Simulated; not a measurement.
A first try at a ladder of basis sets of H₃OP, SMILES OP, using the program through its Python package.

Contents of `h3op.xyz`:
```text
5

O     0.54710   -0.43050    0.81140
P     0.09480    0.28450   -0.61860
H     0.86460   -1.27280    0.65570
H    -1.14770   -0.20440   -0.73380
H    -0.30890    1.54950   -0.15610
```

`h3op_basis.py`:
```python
'''Basis-set convergence for H3OP.'''

import dft

system = dft.Crystal.molecule_from_extxyz('h3op.xyz')

base = system.correlation('mp2')

energies = {}
for basis in ['cc-pVDZ', 'cc-pVTZ']:
    r = base.basis(gaussian=basis).run(threads=1, pin='off').report
    size = r['n_frozen'] + r['n_occupied'][0] + r['n_virtual'][0]
    energies[basis] = (r['reference_energy_ev'] / 27.211386246, r['free_energy_ev'] / 27.211386246)
    print(f'{basis:14s} {size:4d} orbitals  reference {energies[basis][0]:14.6f} Ha  total {energies[basis][1]:14.6f} Ha')

# correlation energy at the basis limit from E(X) = E + A / X^3
small, large = (energies[b][1] - energies[b][0] for b in ('cc-pVDZ', 'cc-pVTZ'))
limit = (3 ** 3 * large - 2 ** 3 * small) / (3 ** 3 - 2 ** 3)
print(f'correlation energy: {small:.6f} and {large:.6f} Ha, extrapolated {limit:.6f} Ha')
print(f'share caught by the larger set: {100 * large / limit:.1f} %')
```

```console
$ python h3op_basis.py
Traceback (most recent call last):
  File "h3op_basis.py", line 7, in <module>
    base = system.correlation('mp2')
           ^^^^^^^^^^^^^^^^^^
AttributeError: 'Crystal' object has no attribute 'correlation'. Did you mean: 'calculation'?
```

What is wrong, and how is it mended?

The fault: settings are called on the crystal, without .calculation(). The change:

```diff
--- before
+++ after
@@ -6,3 +6,3 @@
 
-base = system.correlation('mp2')
+base = system.calculation().correlation('mp2')
```

With that change:

```console
$ python h3op_basis.py
cc-pVDZ          47 orbitals  reference    -417.334613 Ha  total    -417.643992 Ha
cc-pVTZ         106 orbitals  reference    -417.388447 Ha  total    -417.787338 Ha
correlation energy: -0.309379 and -0.398891 Ha, extrapolated -0.436580 Ha
share caught by the larger set: 91.4 %
```

Notes:
- The drop along the ladder measures the basis error, and is no property of the molecule.
- The geometry is a force-field or estimated start, not a minimum of this method, and the last set is no limit. Much of the fall in a total is atomic energy, which cancels in bond and reaction energies.
- Inner cores stay frozen, so this is valence correlation.
- For Al to Cl the sets with a tight d function, cc-pV(X+d)Z, are usual.
- An extrapolation from small basis sets is rough.
- Hardware and time: 1.6 s on 1 thread of Arm Neoverse V1, with other jobs on the host, peak memory 0.19 GiB.
